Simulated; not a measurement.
One start relaxed at several levels (unnamed code in 6-31G* (Cartesian d); correlated levels with the program's default frozen cores; the program runs restricted): PH3, start shape: trigonal planar.

```xyz
4

P      0.0000     0.0000     0.0000
H      1.3825     0.0000     0.0000
H     -0.6913     1.1973     0.0000
H     -0.6913    -1.1973     0.0000
```
Charge 0, spin multiplicity 1.

FCI started from a stationary point reached with frozen-core CCSD(T)/6-31G*. The start has about D3h symmetry, which a relaxation tends to keep; saddle points are then followed down their imaginary modes, and whether a run stops on one can hang on numerical noise. Bonds are judged by distance (1.2 times the sum of covalent radii, 1.32 for bridging hydrogen, 1.5 where pieces are held stiffly; atoms across a flat four-ring of two O, N, S or halogen bridges, and doubly bridged s-block atoms, are not joined).

```csv
level,first stationary point,lowering from it (kcal/mol),final structure,point group,P–H bonds (Å),lowest mode (cm⁻¹),"rough cost (core-s, shared machine)"
HF,"first-order saddle, 1249i cm⁻¹",37.8,"same bonds, pyramidal, angles summing to 286°",C3v,1.403,1140,4
PBE,"first-order saddle, 1050i cm⁻¹",34.3,"same bonds, pyramidal, angles summing to 278°",C3v,1.436,1016,7
MP2,"first-order saddle, 1147i cm⁻¹",35.4,"same bonds, pyramidal, angles summing to 284°",C3v,1.415,1080,5
CCSD(T),"first-order saddle, 1149i cm⁻¹",36.3,"same bonds, pyramidal, angles summing to 282°",C3v,1.425,1053,9
FCI,"first-order saddle, 1147i cm⁻¹",36.2,"same bonds, pyramidal, angles summing to 282°",C3v,1.426,1052,2000 (from a pre-relaxed start)
```

FCI: Full CI is exact only within this basis and frozen core, and gives the lowest state of the symmetry of its starting determinant.
